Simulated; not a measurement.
Input file:

```yaml
crystal:
  periodic: [false, false, false]
  atoms:
    - { symbol: Si, position_ang: [-0.049353, 0.098482, 0.11373] }
    - { symbol: O, position_ang: [-0.202348, 0.215131, 1.779756] }
    - { symbol: H, position_ang: [-1.078286, 0.032434, 2.134719] }
    - { symbol: H, position_ang: [1.383787, 0.307098, -0.211076] }
    - { symbol: H, position_ang: [-0.83472, 1.202039, -0.531764] }
    - { symbol: H, position_ang: [-0.572925, -1.181246, -0.44401] }
    - { symbol: P, position_ang: [1.726817, -2.632009, 1.103199] }
    - { symbol: H, position_ang: [0.442919, -3.100481, 0.695064] }
    - { symbol: H, position_ang: [1.986312, -1.976242, -0.131934] }
    - { symbol: H, position_ang: [1.219296, -1.476705, 1.755417] }
basis:
  gaussian: { orbitals: def2-SVP }
hamiltonian:
  xc: pbe0
  dispersion: d4
relax:
  f_tol: 0.03
  max_steps: 50
```

Run as:

```bash
$ dft run input.yaml --threads 2 --pin off --max-ram 3072MiB --backend cpu --events-out ev --progress --plain --runs-dir out
```

Hardware: 2 threads of Arm Neoverse V1 (shared host).

Problem. Roughly how long does this run take, and how much memory?

Solution. 25 s, with a peak of 0.16 GiB, for 16 ionic steps.
